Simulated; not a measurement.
Input for the program: U-CCSD(T)/cc-pVTZ on C2H6 (SMILES CC), a point of a bond scan (R = 0.983 Å).

Input:
```yaml
crystal:
  periodic: [false, false, false]
  atoms:
    - {symbol: C, position_ang: [-0.75865626, 0.08123672, -0.01306026]}
    - {symbol: C, position_ang: [0.75865626, -0.08123672, 0.01306026]}
    - {symbol: H, position_ang: [-1.17269764, -0.53275513, -0.65900386]}
    - {symbol: H, position_ang: [-1.04441455, 1.09685832, -0.29417772]}
    - {symbol: H, position_ang: [-1.19697452, -0.12537619, 0.96538764]}
    - {symbol: H, position_ang: [1.04441455, -1.09685832, 0.29417772]}
    - {symbol: H, position_ang: [1.21870224, 0.60097645, 0.73077537]}
    - {symbol: H, position_ang: [1.19697452, 0.12537619, -0.96538764]}
basis:
  gaussian:
    orbitals: cc-pVTZ
correlation: {method: ccsd_t, electrons: outside_noble_gas}
scf: {omitted_lower_state_checks: [cluster_reference]}
magnetization: {spin_polarized: true, initial_magnetization: 0}
```

Program output:

```
WARN dft: RAYON_NUM_THREADS=1 ignored (pool sized by the plan → 1); use --threads N
Functional definition: HF
these checks for a lower state are left out or cut short: cluster_reference
integrals: 0.51 GiB planned
785 factors; integrals over basis functions are off by at most 1.2e-3 eV
mean field: 0.34 GiB planned
mean field evaluation 1: about -2154.6397 eV, gradient 1.9e1 eV
mean field evaluation 2: about -2154.6381 eV, gradient 1.9e1 eV
mean field evaluation 4: about -2156.5295 eV, gradient 1.6e0 eV
mean field evaluation 8: about -2156.5504 eV, gradient 4.9e-4 eV
mean field -2156.55041779 eV, -79.2517660913 hartree, gradient 1.6e-6 eV, S^2 0.000000; 0 other end points of the search recorded, 0 dependent functions left out
2 core orbitals not correlated
reference -2156.55041779 eV, -79.2517660913 hartree; 7, 7 occupied and 135, 135 virtual orbitals, 785 factors
second order -10.05509270 eV of doubles, -0.00000000 eV of singles
coupled cluster: 1.34 GiB planned
cycle   1  -10.62106276 eV  change   -5.7e-1 eV  update   5.6e-2
cycle   2  -10.86953714 eV  change   -2.5e-1 eV  update   1.6e-2
cycle   3  -10.89705099 eV  change   -2.8e-2 eV  update   4.8e-3
cycle   4  -10.89670313 eV  change    3.5e-4 eV  update   1.1e-3
cycle   5  -10.89665705 eV  change    4.6e-5 eV  update   2.5e-4
cycle   6  -10.89666853 eV  change   -1.1e-5 eV  update   7.1e-5
cycle   7  -10.89667362 eV  change   -5.1e-6 eV  update   1.7e-5
perturbative correction -0.36118263 eV, -0.0132732168 hartree
Total energy: -2167.80827404 eV, -79.6654846777 hartree
Checks for a lower state left out: cluster_reference
```

The run converged.

Cost: around 28 core-seconds (rough).
